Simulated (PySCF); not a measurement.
**Löwdin shares of the frontier orbitals**

Species: C5H6O.
Geometry (GFN2-xTB, Å), atoms numbered from 1 in this order:
```
atom  x, y, z in Å
C1     1.900    0.146    0.157
C2     0.420    0.065    0.027
C3    -0.445   -0.981    0.154
C4    -1.742   -0.457   -0.081
C5    -1.567    0.865   -0.334
O6    -0.263    1.191   -0.272
H7     2.175    0.847    0.944
H8     2.344    0.497   -0.774
H9     2.301   -0.834    0.396
H10   -0.195   -1.996    0.385
H11   -2.668   -0.995   -0.062
H12   -2.258    1.651   -0.564
```

Computed, not measured: TDDFT PBE0/def2-SVPD, vertical, gas phase, core orbitals frozen in the response (PySCF).

Frontier orbitals with the atoms that hold most of them (Löwdin shares over 4%, at most four atoms; ? is withheld):

```json
{"orbital": "LUMO+2", "ε (eV)": "1.46", "atoms": "C5 18%, C4 17%, H12 15%, H11 14%"}
{"orbital": "LUMO+1", "ε (eV)": "0.88", "atoms": "C1 25%, C3 12%, H9 11%, C2 9%"}
{"orbital": "LUMO", "ε (eV)": "0.39", "atoms": "C5 21%, C2 19%, O6 17%, C4 15%"}
{"orbital": "HOMO", "ε (eV)": "-6.32", "atoms": "?"}
{"orbital": "HOMO-1", "ε (eV)": "-8.03", "atoms": "?"}
{"orbital": "HOMO-2", "ε (eV)": "-10.31", "atoms": "O6 22%, C3 17%, C2 14%, C4 13%"}
{"orbital": "HOMO-3", "ε (eV)": "-11.03", "atoms": "O6 35%, C4 19%, H11 10%, C1 10%"}
```

(1) Give the leading atoms of the HOMO-1.

(2) Which atoms hold the HOMO, and with what shares?

(3) The HOMO–LUMO gap is 6.71 eV. Where does the response calculation put the lowest singlet, and from which orbitals?

(4) One configuration dominates each of S1, S2 and S8. Which, and how do the shares of the two leading atoms of either orbital change from the occupied to the empty one?

Results:

(1) C4 (bonded to 2 C and H) 28%; C3 (bonded to 2 C and H) 27%; O6 (bonded to 2 C) 24%; C5 (bonded to C, O and H) 8%. By element: carbon 63% or more, oxygen 24%.

(2) C5 (bonded to C, O and H) 27%; C2 (bonded to 2 C and O) 24%; C3 (bonded to 2 C and H) 15%; C4 (bonded to 2 C and H) 14%.

(3) S1 is at 6.06 eV (f = 0.0019), 0.64 eV below the gap, made of HOMO→LUMO+1 (97%). Its leading pair isn't HOMO and LUMO; the energies of that pair differ by 7.20 eV. Without the coupling terms of the response equations the lowest excitation would equal the gap.

(4) 
- S1 (6.06 eV, f 0.0019), HOMO→LUMO+1 (97%): C5 27% → at most 10%, C2 24% → 9%, C1 at most 15% → 25%, C3 15% → 12%
- S2 (6.14 eV, f 0.231), HOMO→LUMO (97%): C5 27% → 21%, C2 24% → 19%
- S8 (7.80 eV, f 0.014), HOMO-1→LUMO+1 (91%): C4 28% → at most 10%, C3 27% → 12%, C1 at most 8% → 25%

Time and hardware: the TDDFT PBE0/def2-SVPD run behind this (12 atoms in its input) took 17 s of wall time on one thread (processor not recorded).
